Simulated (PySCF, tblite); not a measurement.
# C₄H₈O: protonation, NMR shifts

Wanted: protonation, NMR shifts for C₄H₈O (`C=C(C)OC`).

Computed with tblite 0.8.0 and PySCF 2.14.0 and routines of our own; the level stands in each step. Atoms count from 0.

## 1. The system as given

13 atoms, charge 0, multiplicity 1; geometry from: start built from the parent or by distance geometry.

## 2. Relaxing the molecule with GFN2-xTB

What the job is given:

```
{"job": {"kind": "relax", "xc": "GFN2-xTB", "basis": "xTB"}, "charge": 0, "multiplicity": 1}
C     -0.017300     1.346400    -0.324600
C      0.387100     0.103000    -0.155200
C      1.835100    -0.303200    -0.424200
O     -0.358000    -0.946200     0.310500
C     -1.724500    -0.723700     0.659000
H      0.627300     2.119000    -0.699300
H     -1.049100     1.673400    -0.127800
H      2.311200    -0.667800     0.483700
H      1.850700    -1.088700    -1.190100
H      2.403300     0.544000    -0.790100
H     -2.163800    -1.665100     0.989000
H     -2.286700    -0.405400    -0.238700
H     -1.824000     0.015300     1.472500
```

Started as:

```
$ OMP_NUM_THREADS=1 python redox_run.py task.json out
```

One launch serves the whole session: the jobs run in the order shown.

Standard output:

```text
step      E/eV     max force
  0    -453.75345    1.319
  1    -453.78060    0.867
  2    -453.79260    0.355
  3    -453.80263    0.328
  4    -453.81232    0.236
  5    -453.81590    0.150
  6    -453.81933    0.139
  7    -453.82088    0.122
  8    -453.82192    0.103
  9    -453.82263    0.067
 10    -453.82323    0.064
 11    -453.82372    0.060
 12    -453.82420    0.065
 13    -453.82460    0.044
 14    -453.82490    0.043
 15    -453.82509    0.036
 16    -453.82522    0.039
 17    -453.82530    0.027
 18    -453.82534    0.018
 19    -453.82538    0.021
 20    -453.82542    0.021
 21    -453.82547    0.023
 22    -453.82550    0.016
 23    -453.82552    0.010
 24    -453.82553    0.010
 25    -453.82554    0.011
 26    -453.82554    0.007
```

Along the way:

```tsv
step	energy from step 0 (eV)	largest force (eV/Å)
0	0.0000	1.3186
1	-0.0272	0.8669
2	-0.0392	0.3555
3	-0.0492	0.3282
4	-0.0589	0.2357
5	-0.0625	0.1498
6	-0.0659	0.1389
7	-0.0674	0.1220
8	-0.0685	0.1032
9	-0.0692	0.0671
10	-0.0698	0.0640
11	-0.0703	0.0599
12	-0.0708	0.0653
13	-0.0711	0.0440
14	-0.0715	0.0433
15	-0.0716	0.0359
16	-0.0718	0.0391
17	-0.0719	0.0270
18	-0.0719	0.0180
19	-0.0719	0.0206
20	-0.0720	0.0211
21	-0.0720	0.0233
22	-0.0720	0.0156
23	-0.0721	0.0100
24	-0.0721	0.0101
25	-0.0721	0.0110
26	-0.0721	0.0067
```

Close pairs (by a distance rule), those that changed most:

```tsv
bond	before (Å)	after (Å)	change (Å)
C1–C2	1.528	1.500	-0.028
C0–H6	1.100	1.074	-0.026
O3–C4	1.428	1.405	-0.023
C4–H11	1.106	1.095	-0.011
C2–H8	1.097	1.088	-0.009
C4–H12	1.104	1.095	-0.009
C0–C1	1.318	1.327	+0.008
C1–O3	1.369	1.366	-0.003
```

The next job starts from the end point, and lists it.

## 3. Infrared spectrum with GFN2-xTB

What the job is given:

```
{"job": {"kind": "ir", "xc": "GFN2-xTB", "basis": "xTB"}, "charge": 0, "multiplicity": 1}
C     -0.051018     1.357359    -0.323785
C      0.393095     0.120397    -0.141881
C      1.803642    -0.306680    -0.420829
O     -0.339994    -0.937202     0.316204
C     -1.689613    -0.714751     0.635715
H      0.611239     2.118681    -0.690347
H     -1.061326     1.663112    -0.123971
H      2.256400    -0.695045     0.489644
H      1.806496    -1.105853    -1.159799
H      2.391550     0.527591    -0.788631
H     -2.079862    -1.673145     0.974324
H     -2.256545    -0.378444    -0.238542
H     -1.792839     0.024952     1.436442
```

Standard output:

```text
mode    cm-1     km/mol
  1      83.8      0.93
  2     133.9      8.15
  3     233.5      0.10
  4     291.9      3.76
  5     395.8      0.25
  6     488.8      2.65
  7     516.3      0.84
  8     702.1      8.45
  9     822.7     37.04
 10     861.2     35.79
 11     954.8     13.28
 12    1004.5      3.49
 13    1041.3      7.73
 14    1094.5     40.34
 15    1125.5      1.95
 16    1165.8     10.06
 17    1260.0    156.37
 18    1386.2      8.61
 19    1400.5      6.33
 20    1421.5      8.99
 21    1460.9      4.67
 22    1468.9      3.64
 23    1475.8     12.33
 24    1490.6      3.57
 25    1725.6    159.87
 26    2927.2     44.53
 27    2943.6     31.22
 28    3017.0     19.79
 29    3025.1     17.78
 30    3029.8     18.91
 31    3066.9     21.96
 32    3136.1     12.44
 33    3159.9     40.00
ZPE 288.971  H(298)-E 308.393  G(298)-E 212.067 kJ/mol  S 323.08 J/(mol K)
```

Which atoms move in the most intense modes:

```tsv
cm⁻¹	km/mol	atoms
823	37.0	H5 44 %, H6 33 %, C0 21 %
861	35.8	O3 24 %, C2 19 %, C0 16 %, H9 11 %
1094	40.3	O3 45 %, C4 31 %
1260	156.4	C1 60 %, O3 12 %
1726	159.9	C1 56 %, C0 36 %
2927	44.5	H12 47 %, H11 44 %
2944	31.2	H11 50 %, H12 46 %
3160	40.0	H5 59 %, H6 31 %
```

## 4. Relaxing the molecule at PBE0-D3(BJ)/def2-SVP

Settings changed since step 3:

```diff
@@ -1,2 +1,2 @@
-{"job": {"kind": "ir", "xc": "GFN2-xTB", "basis": "xTB"}, "charge": 0, "multiplicity": 1}
+{"job": {"xc": "PBE0", "basis": "def2-SVP", "d3": "d3bj", "grid": 1, "kind": "geom"}, "charge": 0, "multiplicity": 1}
 C     -0.051018     1.357359    -0.323785
```

Standard output:

```text
step   0  E = -231.99594071  max force = 0.023682
step   1  E = -231.99735666  max force = 0.002049
step   2  E = -231.99737023  max force = 0.000123
optimisation converged
```

Wall time 9 s (1 thread of Arm Neoverse V2, shared host).

The steps of the relaxation:

```tsv
step	energy from step 0 (eV)	largest force component (eV/Å)
0	0.0000	1.2178
1	-0.0385	0.1054
2	-0.0389	0.0063
```

Close pairs (by a distance rule), those that changed most:

```tsv
bond	before (Å)	after (Å)	change (Å)
C0–H5	1.074	1.090	+0.016
C0–C1	1.327	1.343	+0.016
C0–H6	1.074	1.090	+0.016
C1–O3	1.366	1.351	-0.015
C2–H8	1.088	1.102	+0.013
C2–H7	1.088	1.101	+0.013
C2–H9	1.085	1.097	+0.012
C4–H11	1.095	1.105	+0.010
```

The end geometry stands in the next job.

```tsv
at the end point	value
point group (found at 0.08 Å tolerance)	Cs
rotational constants (GHz, main isotopes)	9.050, 4.124, 2.939
dipole moment (D)	0.57
```

## 5. Harmonic vibrations (C4H8O): PBE0-D3(BJ)/def2-SVP

What the job is given:

```
{"job": {"xc": "PBE0", "basis": "def2-SVP", "d3": "d3bj", "grid": 2, "kind": "hessian"}, "charge": 0, "multiplicity": 1}
C     -0.067687     1.360457    -0.331683
C      0.396078     0.114939    -0.140972
C      1.798090    -0.316663    -0.420701
O     -0.329058    -0.925089     0.325691
C     -1.674544    -0.704645     0.637866
H      0.605681     2.126942    -0.714811
H     -1.096418     1.653240    -0.121195
H      2.260601    -0.717074     0.495151
H      1.802602    -1.128439    -1.165227
H      2.405589     0.516182    -0.794937
H     -2.082683    -1.660311     0.991131
H     -2.247077    -0.371314    -0.246264
H     -1.787853     0.053538     1.433374
```

Standard output:

```text
coarse grid: 10392 points
cycle   1  E = -231.9017926646  dE =  4.616e-01  |g| = 5.030e-01  |ddm| = 3.505e+00
cycle   2  E = -231.8788474206  dE =  2.295e-02  |g| = 6.248e-01  |ddm| = 9.781e-01
cycle   3  E = -231.9556726021  dE = -7.683e-02  |g| = 7.979e-02  |ddm| = 5.439e-01
cycle   4  E = -231.9567806110  dE = -1.108e-03  |g| = 2.970e-02  |ddm| = 8.217e-02
cycle   5  E = -231.9569664451  dE = -1.858e-04  |g| = 1.092e-02  |ddm| = 3.603e-02
cycle   6  E = -231.9569956902  dE = -2.925e-05  |g| = 2.762e-03  |ddm| = 1.308e-02
cycle   7  E = -231.9569976088  dE = -1.919e-06  |g| = 3.501e-04  |ddm| = 2.770e-03
final grid: 99016 points
cycle   8  E = -231.9973745339  dE = -2.535e-05  |g| = 9.961e-03  |ddm| = 2.924e-02
cycle   9  E = -231.9973549698  dE =  1.956e-05  |g| = 1.433e-02  |ddm| = 1.768e-02
cycle  10  E = -231.9973951805  dE = -4.021e-05  |g| = 1.675e-03  |ddm| = 1.108e-02
cycle  11  E = -231.9973958688  dE = -6.883e-07  |g| = 2.538e-04  |ddm| = 1.902e-03
cycle  12  E = -231.9973958816  dE = -1.284e-08  |g| = 1.172e-04  |ddm| = 3.142e-04
cycle  13  E = -231.9973958850  dE = -3.369e-09  |g| = 1.656e-05  |ddm| = 1.132e-04
cycle  14  E = -231.9973958851  dE = -6.651e-11  |g| = 2.774e-06  |ddm| = 2.269e-05
converged SCF energy = -231.9973958851

mode    cm-1
  1     152.5
  2     171.9
  3     258.8
  4     312.8
  5     414.0
  6     525.8
  7     549.2
  8     736.7
  9     819.3
 10     869.3
 11     956.3
 12    1002.0
 13    1057.6
 14    1166.5
 15    1177.0
 16    1221.6
 17    1342.2
 18    1388.8
 19    1422.5
 20    1440.0
 21    1455.4
 22    1461.2
 23    1478.5
 24    1483.8
 25    1740.8
 26    3021.2
 27    3061.7
 28    3101.5
 29    3143.7
 30    3176.1
 31    3193.0
 32    3201.5
 33    3300.8
ZPE 297.892  H(298)-E 316.380  G(298)-E 222.186 kJ/mol  S 315.93 J/(mol K)
```

It took 2.4 min on 1 thread of Arm Neoverse V2, shared host; peak memory 1.6 GiB.

Zero-point energy 297.89 kJ/mol (xTB gave 288.97).

## 6. Single point (C4H8O): wB97X-D3(BJ)/def2-TZVP

Geometry: PBE0-D3(BJ)/def2-SVP.

Settings changed since step 5:

```diff
@@ -1,2 +1,2 @@
-{"job": {"xc": "PBE0", "basis": "def2-SVP", "d3": "d3bj", "grid": 2, "kind": "hessian"}, "charge": 0, "multiplicity": 1}
+{"job": {"kind": "sp", "xc": "wB97X", "basis": "def2-TZVP", "d3": "d3bj", "grid": 2}, "charge": 0, "multiplicity": 1}
 C     -0.067687     1.360457    -0.331683
```

Standard output:

```text
coarse grid: 10392 points
cycle   1  E = -232.5798966501  dE =  6.826e-01  |g| = 5.173e-01  |ddm| = 2.462e+00
cycle   2  E = -232.5930927907  dE = -1.320e-02  |g| = 5.013e-01  |ddm| = 5.602e-01
cycle   3  E = -232.6329167570  dE = -3.982e-02  |g| = 5.758e-02  |ddm| = 2.668e-01
cycle   4  E = -232.6334745785  dE = -5.578e-04  |g| = 2.640e-02  |ddm| = 5.188e-02
cycle   5  E = -232.6336343824  dE = -1.598e-04  |g| = 7.005e-03  |ddm| = 2.357e-02
cycle   6  E = -232.6336458741  dE = -1.149e-05  |g| = 1.799e-03  |ddm| = 6.651e-03
cycle   7  E = -232.6336468136  dE = -9.394e-07  |g| = 4.990e-04  |ddm| = 1.857e-03
final grid: 99016 points
cycle   8  E = -232.6238138731  dE = -4.815e-05  |g| = 5.416e-03  |ddm| = 4.259e-02
cycle   9  E = -232.6238137958  dE =  7.725e-08  |g| = 5.650e-03  |ddm| = 6.663e-03
cycle  10  E = -232.6238188298  dE = -5.034e-06  |g| = 4.912e-04  |ddm| = 2.749e-03
cycle  11  E = -232.6238188762  dE = -4.637e-08  |g| = 2.115e-04  |ddm| = 7.296e-04
cycle  12  E = -232.6238188875  dE = -1.128e-08  |g| = 4.254e-05  |ddm| = 2.651e-04
cycle  13  E = -232.6238188880  dE = -5.232e-10  |g| = 2.002e-05  |ddm| = 6.874e-05
converged SCF energy = -232.6238188880
```

It took 7.7 s on 1 thread of Arm Neoverse V2, shared host; peak memory 0.67 GiB.

## 7. Optimising the geometry with GFN2-xTB

This step treats C₄H₉O+, `C[O+]=C(C)C`.

What the job is given:

```
{"job": {"kind": "relax", "xc": "GFN2-xTB", "basis": "xTB"}, "charge": 1, "multiplicity": 1}
C     -0.051400     1.354300    -0.337000
C      0.385300     0.123600    -0.164000
C      1.815500    -0.324300    -0.417500
O     -0.331600    -0.910500     0.305100
C     -1.677800    -0.708500     0.649200
H      0.594700     2.125200    -0.723600
H     -1.096000     1.659100    -0.132200
H      2.272000    -0.708100     0.500200
H      1.811600    -1.135300    -1.166500
H      2.396200     0.513500    -0.789600
H     -2.089600    -1.664300     0.984300
H     -2.255500    -0.378000    -0.246400
H     -1.799000     0.055900     1.450000
H     -0.338200     1.145000    -1.340900
```

Standard output:

```text
step      E/eV     max force
  0    -454.83389    8.594
  1    -455.41466    3.608
  2    -455.70898    2.054
  3    -455.96564    1.304
  4    -456.06006    1.053
  5    -456.14908    0.745
  6    -456.17975    0.478
  7    -456.19518    0.442
  8    -456.20583    0.412
  9    -456.21651    0.373
 10    -456.22887    0.353
 11    -456.23831    0.291
 12    -456.24288    0.153
 13    -456.24474    0.097
 14    -456.24569    0.092
 15    -456.24644    0.079
 16    -456.24694    0.056
 17    -456.24728    0.051
 18    -456.24762    0.052
 19    -456.24799    0.054
 20    -456.24829    0.046
 21    -456.24849    0.033
 22    -456.24861    0.027
 23    -456.24874    0.030
 24    -456.24890    0.040
 25    -456.24910    0.042
 26    -456.24932    0.038
 27    -456.24951    0.038
 28    -456.24963    0.028
 29    -456.24969    0.019
 30    -456.24974    0.016
 31    -456.24978    0.016
 32    -456.24981    0.012
 33    -456.24983    0.012
 34    -456.24985    0.014
 35    -456.24989    0.016
 36    -456.24993    0.018
 37    -456.24997    0.022
 38    -456.25004    0.025
 39    -456.25014    0.032
 40    -456.25032    0.048
 41    -456.25063    0.064
 42    -456.25114    0.092
 43    -456.25195    0.118
 44    -456.25327    0.120
 45    -456.25502    0.124
 46    -456.25465    0.279
 47    -456.25623    0.182
 48    -456.25784    0.061
 49    -456.25816    0.067
 50    -456.25882    0.084
 51    -456.25922    0.062
 52    -456.25994    0.087
 53    -456.26035    0.075
 54    -456.26063    0.047
 55    -456.26075    0.039
 56    -456.26097    0.036
 57    -456.26107    0.025
 58    -456.26120    0.025
 59    -456.26131    0.026
 60    -456.26143    0.025
 61    -456.26153    0.027
 62    -456.26164    0.028
 63    -456.26171    0.024
 64    -456.26180    0.025
 65    -456.26187    0.027
 66    -456.26194    0.026
 67    -456.26199    0.016
 68    -456.26204    0.019
 69    -456.26208    0.018
 70    -456.26216    0.020
 71    -456.26225    0.022
 72    -456.26233    0.017
 73    -456.26238    0.015
 74    -456.26242    0.017
 75    -456.26250    0.020
 76    -456.26260    0.021
 77    -456.26272    0.022
 78    -456.26282    0.026
 79    -456.26293    0.028
 80    -456.26304    0.028
 81    -456.26319    0.029
 82    -456.26339    0.047
 83    -456.26358    0.060
 84    -456.26383    0.066
 85    -456.26416    0.061
 86    -456.26458    0.074
 87    -456.26499    0.083
 88    -456.26530    0.061
 89    -456.26578    0.053
 90    -456.26624    0.058
 91    -456.26650    0.046
 92    -456.26675    0.034
 93    -456.26687    0.078
 94    -456.26723    0.051
 95    -456.26775    0.043
 96    -456.26880    0.097
 97    -456.26946    0.079
 98    -456.27025    0.079
 99    -456.27286    0.096
100    -456.27367    0.121
101    -456.24772    0.717
102    -456.27543    0.056
103    -456.27612    0.061
104    -456.27728    0.203
105    -456.27818    0.064
106    -456.27895    0.058
107    -456.28011    0.279
108    -456.28259    0.069
109    -456.28414    0.070
110    -456.26937    0.712
111    -456.28694    0.080
112    -456.28872    0.076
113    -456.28083    0.673
114    -456.29261    0.079
115    -456.29515    0.060
116    -456.28267    0.755
117    -456.29873    0.050
118    -456.30088    0.041
119    -456.29027    0.705
120    -456.30404    0.028
121    -456.30551    0.037
122    -456.30660    0.215
123    -456.30785    0.061
124    -456.30830    0.056
125    -456.30917    0.089
126    -456.30961    0.070
127    -456.31000    0.071
128    -456.31133    0.051
129    -456.31174    0.069
130    -456.31207    0.040
131    -456.31238    0.036
132    -456.31262    0.038
133    -456.31292    0.031
134    -456.31307    0.028
135    -456.31319    0.043
136    -456.31331    0.049
137    -456.31346    0.045
138    -456.31359    0.032
139    -456.31369    0.029
140    -456.31374    0.029
141    -456.31380    0.026
142    -456.31384    0.021
143    -456.31390    0.023
144    -456.31397    0.024
145    -456.31404    0.029
146    -456.31412    0.032
147    -456.31421    0.032
148    -456.31433    0.029
149    -456.31447    0.031
150    -456.31460    0.032
151    -456.31470    0.029
152    -456.31478    0.025
153    -456.31485    0.024
154    -456.31491    0.016
155    -456.31493    0.012
156    -456.31495    0.008
```

Along the way: (not every step is listed)

```tsv
step	energy from step 0 (eV)	largest force (eV/Å)
0	0.0000	8.5944
1	-0.5808	3.6077
2	-0.8751	2.0544
3	-1.1318	1.3036
4	-1.2262	1.0532
5	-1.3152	0.7449
6	-1.3459	0.4775
7	-1.3613	0.4419
8	-1.3719	0.4121
22	-1.4147	0.0271
36	-1.4160	0.0185
50	-1.4249	0.0838
64	-1.4279	0.0253
78	-1.4289	0.0257
92	-1.4329	0.0342
106	-1.4451	0.0578
120	-1.4701	0.0283
134	-1.4792	0.0276
148	-1.4804	0.0292
151	-1.4808	0.0286
152	-1.4809	0.0255
153	-1.4810	0.0239
154	-1.4810	0.0159
155	-1.4810	0.0119
156	-1.4811	0.0075
```

Distances of close pairs at the start and the end, largest changes first:

```tsv
bond	before (Å)	after (Å)	change (Å)
C0–C1	1.317	1.467	+0.149
C1–O3	1.343	1.266	-0.077
C1–C2	1.520	1.466	-0.054
C0–H13	1.065	1.094	+0.029
C4–H11	1.116	1.092	-0.024
C4–H12	1.114	1.092	-0.022
O3–C4	1.404	1.422	+0.018
C2–H8	1.104	1.087	-0.017
```

The end geometry stands in the next job.

## 8. Infrared spectrum with GFN2-xTB

What the job is given:

```
{"job": {"kind": "ir", "xc": "GFN2-xTB", "basis": "xTB"}, "charge": 1, "multiplicity": 1}
C     -0.062745     1.382589    -0.376395
C      0.402802     0.005879    -0.178110
C      1.808112    -0.345501    -0.403329
O     -0.360956    -0.933612     0.190269
C     -1.748425    -0.759223     0.450390
H      0.738796     2.044053    -0.690317
H     -0.509349     1.770534     0.544125
H      2.450268     0.261271     0.238955
H      1.993926    -1.400665    -0.217350
H      2.095472    -0.094004    -1.426629
H     -2.128500    -1.737199     0.741633
H     -2.272140    -0.410555    -0.442314
H     -1.907164    -0.045262     1.261479
H     -0.863728     1.409392    -1.121373
```

Standard output:

```text
mode    cm-1     km/mol
  1     108.1      0.34
  2     132.3      1.60
  3     176.6     17.42
  4     243.4      2.50
  5     271.7      1.99
  6     372.4      1.56
  7     489.8      0.25
  8     542.5      6.49
  9     840.2      1.24
 10     851.2      0.13
 11     957.3      7.49
 12     982.3     10.15
 13    1026.2     56.93
 14    1066.8      2.70
 15    1081.6      0.01
 16    1126.4      3.65
 17    1286.8    180.43
 18    1333.6    159.28
 19    1341.3     94.53
 20    1376.1     42.27
 21    1385.2     30.88
 22    1395.9      9.21
 23    1403.9      3.35
 24    1414.3     70.02
 25    1426.1     48.22
 26    1437.8     36.96
 27    1516.8    301.66
 28    2958.8      8.25
 29    2978.5     18.23
 30    2987.1     13.36
 31    2989.5      0.03
 32    2994.3      1.14
 33    3004.8     29.41
 34    3048.8     10.88
 35    3064.5      3.76
 36    3081.9      3.85
ZPE 315.183  H(298)-E 335.919  G(298)-E 236.830 kJ/mol  S 332.35 J/(mol K)
```

The strongest bands and the atoms that carry them (share of the mass-weighted mode):

```tsv
cm⁻¹	km/mol	atoms
1026	56.9	C1 29 %, H7 12 %, H9 12 %, C2 11 %
1287	180.4	C1 55 %, H8 11 %
1334	159.3	H9 32 %, H7 32 %
1341	94.5	H6 32 %, H13 32 %
1376	42.3	H11 33 %, H12 33 %, H10 17 %, C4 10 %
1414	70.0	H12 16 %, H10 16 %, H11 16 %, H8 12 %
1426	48.2	H10 49 %, H11 20 %, H12 20 %
1517	301.7	C1 56 %, O3 26 %
```

## 9. Geometry optimisation at PBE0-D3(BJ)/def2-SVP

This step treats C4H9O+, `C[O+]=C(C)C`.

Settings changed since step 8:

```diff
@@ -1,2 +1,2 @@
-{"job": {"kind": "ir", "xc": "GFN2-xTB", "basis": "xTB"}, "charge": 1, "multiplicity": 1}
+{"job": {"xc": "PBE0", "basis": "def2-SVP", "d3": "d3bj", "grid": 1, "kind": "geom"}, "charge": 1, "multiplicity": 1}
 C     -0.062745     1.382589    -0.376395
```

Standard output:

```text
step   0  E = -232.35146383  max force = 0.012474
step   1  E = -232.35269703  max force = 0.001847
step   2  E = -232.35271712  max force = 0.000352
step   3  E = -232.35272120  max force = 0.000193
optimisation converged
```

Wall time 13 s (1 thread of Arm Neoverse V2, shared host).

Along the way:

```tsv
step	energy from step 0 (eV)	largest force component (eV/Å)
0	0.0000	0.6414
1	-0.0336	0.0950
2	-0.0341	0.0181
3	-0.0342	0.0099
```

Close pairs (by a distance rule), those that changed most:

```tsv
bond	before (Å)	after (Å)	change (Å)
O3–C4	1.422	1.445	+0.023
C2–H9	1.092	1.104	+0.012
C2–H7	1.092	1.104	+0.012
C0–H13	1.094	1.104	+0.010
C0–H6	1.094	1.104	+0.010
C0–H5	1.086	1.095	+0.010
C2–H8	1.087	1.096	+0.008
C4–H11	1.092	1.098	+0.006
```

The end geometry stands in the next job.

```tsv
at the end point	value
point group (found at 0.08 Å tolerance)	Cs
rotational constants (GHz, main isotopes)	8.269, 4.003, 2.842
```

## 10. Harmonic vibrations (C₄H₉O+, C[O+]=C(C)C): PBE0-D3(BJ)/def2-SVP

What the job is given:

```
{"job": {"xc": "PBE0", "basis": "def2-SVP", "d3": "d3bj", "grid": 2, "kind": "hessian"}, "charge": 1, "multiplicity": 1}
C     -0.044574     1.388258    -0.381909
C      0.416232     0.004538    -0.177701
C      1.811200    -0.394672    -0.388441
O     -0.372297    -0.912757     0.190725
C     -1.781613    -0.717050     0.444694
H      0.772836     2.045925    -0.696845
H     -0.491542     1.777460     0.549838
H      2.458662     0.223294     0.258632
H      1.968985    -1.461292    -0.192456
H      2.100398    -0.138513    -1.423112
H     -2.159522    -1.701792     0.734930
H     -2.273798    -0.368051    -0.472792
H     -1.909280     0.003649     1.263289
H     -0.845860     1.409096    -1.141624
```

Standard output:

```text
coarse grid: 11016 points
cycle   1  E = -232.2582857496  dE =  7.279e-01  |g| = 5.018e-01  |ddm| = 3.533e+00
cycle   2  E = -232.1992747065  dE =  5.901e-02  |g| = 7.614e-01  |ddm| = 9.766e-01
cycle   3  E = -232.3097101554  dE = -1.104e-01  |g| = 1.288e-01  |ddm| = 5.774e-01
cycle   4  E = -232.3129589302  dE = -3.249e-03  |g| = 3.300e-02  |ddm| = 1.225e-01
cycle   5  E = -232.3131928407  dE = -2.339e-04  |g| = 6.265e-03  |ddm| = 3.558e-02
cycle   6  E = -232.3132010041  dE = -8.163e-06  |g| = 2.150e-03  |ddm| = 7.663e-03
final grid: 104392 points
cycle   7  E = -232.3527272621  dE = -2.359e-05  |g| = 1.186e-02  |ddm| = 2.891e-02
cycle   8  E = -232.3526878274  dE =  3.943e-05  |g| = 1.885e-02  |ddm| = 2.073e-02
cycle   9  E = -232.3527548470  dE = -6.702e-05  |g| = 2.300e-03  |ddm| = 1.342e-02
cycle  10  E = -232.3527560282  dE = -1.181e-06  |g| = 1.482e-04  |ddm| = 1.894e-03
cycle  11  E = -232.3527560319  dE = -3.748e-09  |g| = 8.168e-05  |ddm| = 2.384e-04
cycle  12  E = -232.3527560336  dE = -1.698e-09  |g| = 1.291e-05  |ddm| = 8.991e-05
cycle  13  E = -232.3527560336  dE = -4.036e-11  |g| = 1.493e-06  |ddm| = 1.501e-05
converged SCF energy = -232.3527560336

mode    cm-1
  1      42.3
  2     122.9
  3     146.3
  4     246.9
  5     290.7
  6     395.5
  7     512.6
  8     552.5
  9     806.6
 10     844.4
 11     952.2
 12     977.0
 13    1081.4
 14    1085.9
 15    1151.1
 16    1192.9
 17    1307.4
 18    1342.0
 19    1362.8
 20    1412.5
 21    1413.1
 22    1427.8
 23    1434.1
 24    1453.0
 25    1470.4
 26    1481.1
 27    1669.6
 28    3047.3
 29    3052.8
 30    3088.2
 31    3128.2
 32    3128.8
 33    3210.4
 34    3216.6
 35    3220.5
 36    3249.6
ZPE 326.089  H(298)-E 347.100  G(298)-E 247.066 kJ/mol  S 335.51 J/(mol K)
```

It took 3 min on 1 thread of Arm Neoverse V2, shared host; peak memory 1.7 GiB.

Zero-point energy 326.09 kJ/mol (xTB gave 315.18).

(Part 1 of 4 ends here.)
